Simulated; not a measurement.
Nudged elastic band run: CH₄AlS, charge -1

Input:

```yaml
crystal:
  periodic: [false, false, false]
  atoms:
    - { symbol: C, position_ang: [-0.790639, 0.538884, -0.910764] }
    - { symbol: Al, position_ang: [-0.179638, 0.038279, 0.74137] }
    - { symbol: S, position_ang: [1.766883, -1.124456, 1.107291] }
    - { symbol: H, position_ang: [-1.730866, 1.098529, -1.050401] }
    - { symbol: H, position_ang: [-0.294049, 0.332429, -1.873132] }
    - { symbol: H, position_ang: [-0.848546, 0.301042, 2.193355] }
    - { symbol: H, position_ang: [2.076855, -1.184708, -0.207729] }
total_charge: -1
basis:
  gaussian: { orbitals: def2-SVP }
hamiltonian:
  xc: r2scan
  dispersion: d4
neb:
  order_check: false
  images: 7
  f_tol: 0.03
  max_iterations: 60
  final_atoms:
    - { symbol: C, position_ang: [-0.96754465, 0.63831851, -1.04382191] }
    - { symbol: Al, position_ang: [-0.05815989, -0.03447748, 0.39484133] }
    - { symbol: S, position_ang: [1.83694311, -1.33009298, 0.21302305] }
    - { symbol: H, position_ang: [-1.90407664, 1.21141644, -0.93740173] }
    - { symbol: H, position_ang: [-0.6903661, 0.5052327, -2.10205852] }
    - { symbol: H, position_ang: [-0.40275098, 0.16081423, 1.96945359] }
    - { symbol: H, position_ang: [2.18595515, -1.15121242, 1.50595418] }
  initial_path:
    images:
      - { positions_ang: [[-0.790639, 0.538884, -0.910764], [-0.179638, 0.038279, 0.74137], [1.766883, -1.124456, 1.107291], [-1.730866, 1.098529, -1.050401], [-0.294049, 0.332429, -1.873132], [-0.848546, 0.301042, 2.193355], [2.076855, -1.184708, -0.207729]] }
      - { positions_ang: [[-0.81254336, 0.47004798, -0.99460818], [-0.17420404, 0.03574038, 0.67812396], [1.64228092, -1.28287618, 1.03829212], [-1.78813327, 0.95011701, -1.06547576], [-0.33137596, 0.55605974, -1.80736446], [-0.65086903, 0.37604978, 2.14694528], [2.11484474, -1.10513971, 0.00407703]] }
      - { positions_ang: [[-0.83444772, 0.40121196, -1.07845236], [-0.16877007, 0.03320175, 0.61487791], [1.51767883, -1.44129635, 0.96929325], [-1.84540053, 0.80170502, -1.08055051], [-0.36870292, 0.77969048, -1.74159692], [-0.45319207, 0.45105756, 2.10053557], [2.15283447, -1.02557143, 0.21588306]] }
      - { positions_ang: [[-0.85635208, 0.33237594, -1.16229654], [-0.16333611, 0.03066313, 0.55163187], [1.39307675, -1.59971653, 0.90029437], [-1.9026678, 0.65329304, -1.09562527], [-0.40602988, 1.00332122, -1.67582937], [-0.2555151, 0.52606534, 2.05412585], [2.19082421, -0.94600314, 0.42768909]] }
      - { positions_ang: [[-0.87825644, 0.26353992, -1.24614072], [-0.15790214, 0.02812451, 0.48838582], [1.26847466, -1.7581367, 0.8312955], [-1.95993506, 0.50488105, -1.11070002], [-0.44335684, 1.22695196, -1.61006183], [-0.05783813, 0.60107312, 2.00771613], [2.22881395, -0.86643486, 0.63949512]] }
      - { positions_ang: [[-0.90057849, 0.35723457, -1.19556101], [-0.13296658, 0.01247401, 0.4649997], [1.41059178, -1.65112577, 0.67672739], [-1.94597046, 0.6815149, -1.06737545], [-0.50510916, 1.04652215, -1.733061], [-0.14406634, 0.4910084, 1.9981505], [2.21809925, -0.93762925, 0.85610989]] }
      - { positions_ang: [[-0.92290054, 0.45092921, -1.14498131], [-0.10803101, -0.00317648, 0.44161358], [1.55270889, -1.54411484, 0.52215927], [-1.93200585, 0.85814875, -1.02405088], [-0.56686147, 0.86609233, -1.85606017], [-0.23029456, 0.38094367, 1.98858486], [2.20738455, -1.00882364, 1.07272465]] }
      - { positions_ang: [[-0.9452226, 0.54462386, -1.09440161], [-0.08309545, -0.01882698, 0.41822745], [1.694826, -1.43710391, 0.36759116], [-1.91804125, 1.0347826, -0.98072631], [-0.62861379, 0.68566251, -1.97905934], [-0.31652277, 0.27087895, 1.97901923], [2.19666985, -1.08001803, 1.28933942]] }
      - { positions_ang: [[-0.96754465, 0.63831851, -1.04382191], [-0.05815989, -0.03447748, 0.39484133], [1.83694311, -1.33009298, 0.21302305], [-1.90407664, 1.21141644, -0.93740173], [-0.6903661, 0.5052327, -2.10205852], [-0.40275098, 0.16081423, 1.96945359], [2.18595515, -1.15121242, 1.50595418]] }
```

Launched with:

```bash
$ dft run input.yaml --threads 1 --pin off --max-ram 2048MiB --backend cpu --events-out ev --progress --plain --runs-dir out
```

Output, in part (warnings, iteration lines, the closing report on the highest movable image, with atoms numbered from 0):

```
NEB end point (image 0): max|allowed force component| = 9.130e-3 eV/Å (the criterion of neb.relax_end_points is 1.000e-2)
NEB end point (image 8): max|allowed force component| = 4.110e-3 eV/Å (the criterion of neb.relax_end_points is 1.000e-2)
NEB iter   1: max|band force component| = 1.518e1 eV/Å  barrier→ = 4.5484 eV  barrier← = 4.5121 eV  Δτ_max = 0.1984 Å  (246 SCF iters)
NEB iter   2: max|band force component| = 4.804e0 eV/Å  barrier→ = 1.2527 eV  barrier← = 1.2164 eV  Δτ_max = 0.1971 Å  (235 SCF iters)
NEB iter   3: max|band force component| = 2.371e0 eV/Å  barrier→ = 1.0897 eV  barrier← = 1.0534 eV  Δτ_max = 0.1971 Å  (218 SCF iters)
NEB iter   4: max|band force component| = 7.250e-1 eV/Å  barrier→ = 0.9129 eV  barrier← = 0.8767 eV  Δτ_max = 0.1980 Å  (229 SCF iters)
NEB iter   5: max|band force component| = 5.086e-1 eV/Å  barrier→ = 0.6780 eV  barrier← = 0.6418 eV  Δτ_max = 0.1977 Å  (222 SCF iters)
NEB iter   6: max|band force component| = 7.653e-1 eV/Å  barrier→ = 0.4671 eV  barrier← = 0.4309 eV  Δτ_max = 0.0979 Å  (223 SCF iters)
NEB iter   7: max|band force component| = 9.595e-1 eV/Å  barrier→ = 0.3678 eV  barrier← = 0.3315 eV  Δτ_max = 0.0998 Å  (207 SCF iters)
NEB iter   8: max|band force component| = 1.004e0 eV/Å  barrier→ = 0.2898 eV  barrier← = 0.2535 eV  Δτ_max = 0.1965 Å  (211 SCF iters)
NEB iter   9: max|band force component| = 1.242e0 eV/Å  barrier→ = 0.2170 eV  barrier← = 0.1807 eV  Δτ_max = 0.1978 Å  (206 SCF iters)
NEB iter  10: max|band force component| = 1.154e0 eV/Å  barrier→ = 0.1136 eV  barrier← = 0.0773 eV  Δτ_max = 0.2000 Å  (211 SCF iters)
NEB iter  11: max|band force component| = 1.051e0 eV/Å  barrier→ = 0.1527 eV  barrier← = 0.1165 eV  Δτ_max = 0.2000 Å  (208 SCF iters)
NEB iter  12: max|band force component| = 1.028e0 eV/Å  barrier→ = 0.1448 eV  barrier← = 0.1086 eV  Δτ_max = 0.1896 Å  (207 SCF iters)
NEB iter  13: max|band force component| = 6.336e-1 eV/Å  barrier→ = 0.1230 eV  barrier← = 0.0868 eV  Δτ_max = 0.2000 Å  (212 SCF iters)
NEB iter  14: max|band force component| = 2.058e-1 eV/Å  barrier→ = 0.0853 eV  barrier← = 0.0490 eV  CI = image 4  Δτ_max = 0.0502 Å  (213 SCF iters)
NEB iter  15: max|band force component| = 1.641e-1 eV/Å  barrier→ = 0.0832 eV  barrier← = 0.0470 eV  CI = image 4  Δτ_max = 0.0457 Å  (203 SCF iters)
NEB iter  16: max|band force component| = 1.011e-1 eV/Å  barrier→ = 0.0833 eV  barrier← = 0.0470 eV  CI = image 4  Δτ_max = 0.0140 Å  (207 SCF iters)
NEB iter  17: max|band force component| = 5.079e-2 eV/Å  barrier→ = 0.0832 eV  barrier← = 0.0470 eV  CI = image 4  Δτ_max = 0.0144 Å  (192 SCF iters)
NEB iter  18: max|band force component| = 4.048e-2 eV/Å  barrier→ = 0.0831 eV  barrier← = 0.0468 eV  CI = image 4  Δτ_max = 0.0097 Å  (195 SCF iters)
NEB iter  19: max|band force component| = 3.838e-2 eV/Å  barrier→ = 0.0831 eV  barrier← = 0.0468 eV  CI = image 4  Δτ_max = 0.0061 Å  (186 SCF iters)
NEB iter  20: max|band force component| = 2.379e-2 eV/Å  barrier→ = 0.0830 eV  barrier← = 0.0468 eV  CI = image 4  Δτ_max = 0.0054 Å  (179 SCF iters)
NEB iter  21: max|band force component| = 3.041e-2 eV/Å  barrier→ = 0.0830 eV  barrier← = 0.0467 eV  CI = image 4  Δτ_max = 0.0059 Å  (30 SCF iters)
NEB iter  22: max|band force component| = 1.550e-2 eV/Å  barrier→ = 0.0830 eV  barrier← = 0.0467 eV  CI = image 4  Δτ_max = 0.0000 Å  (354 SCF iters)
Total energy: -18526.84906128 eV, -680.8491450525 hartree
Atom 0 at    -0.889016     0.553769    -0.957914 Å, force     0.000571     0.000582    -0.005062 eV/Å
Atom 1 at    -0.192741    -0.087643     0.610632 Å, force     0.003299    -0.000216     0.002663 eV/Å
Atom 2 at     1.525266    -1.636987     0.689276 Å, force    -0.004668    -0.007283     0.000924 eV/Å
Atom 3 at    -1.691971     1.310170    -0.994672 Å, force    -0.003402    -0.000529     0.000971 eV/Å
Atom 4 at    -0.563137     0.256687    -1.968132 Å, force     0.001472     0.000966     0.000366 eV/Å
Atom 5 at    -0.687332     0.319365     2.100528 Å, force    -0.000477     0.001196     0.001410 eV/Å
Atom 6 at     2.498931    -0.715362     0.520272 Å, force     0.003205     0.005283    -0.001271 eV/Å
Dipole moment:     0.559813    -0.252528     0.072343 e Å
```

The run converged. The band force fell under the threshold earlier too, but the program's further tests of the path sent the band on. A vibrational analysis at the climbing image gives one clearly imaginary mode, 169i cm⁻¹: a first-order saddle point. Limits of this set-up: an anion without diffuse functions, the dipole of an ion depends on the origin.

Final band (atoms are numbered from 1 in the order of the input):

```
image  path coordinate (Å)  energy (kcal/mol)  dihedral H6–Al2–S3–H7 (°)
    0                 0.00                0.0                       -180
    1                 0.34                0.3                       -161
    2                 0.68                1.0                       -141
    3                 1.02                1.7                       -120
    4                 1.36                1.9                        -98
    5                 1.73                1.7                        -77
    6                 2.09                1.3                        -57
    7                 2.46                0.9                        -37
    8                 2.82                0.8                        -16
```

The run took 3.8 min on 1 thread of AMD EPYC 9R45 96-Core Processor (Zen 5) (shared host), peak memory 0.14 GiB.
